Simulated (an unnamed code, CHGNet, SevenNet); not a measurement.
**Chalcopyrite AgAlSe2: properties by level of theory**

```csv
level (code),lattice constant a (Å),c axis length (Å)
CHGNet-r²SCAN (CHGNet),6.128,10.353
SevenNet-0 (SevenNet),6.060,11.109
SevenNet-l3i5 (SevenNet),6.055,11.073
LDA (unnamed code),[?],[?]
PBEsol (unnamed code),5.907,[?]
r²SCAN (unnamed code),[?],10.929
```

Task: Fill in the missing entries.

Result: 
- LDA (unnamed code), lattice constant a (Å): 5.826
- LDA (unnamed code), c axis length (Å): 10.977
- PBEsol (unnamed code), c axis length (Å): 11.029
- r²SCAN (unnamed code), lattice constant a (Å): 6.003

The unnamed code's density-functional and Hartree–Fock values are scalar-relativistic unless marked +SOC, with PAW data made under PBE.

The computed numbers hold no vibrational or temperature effects.
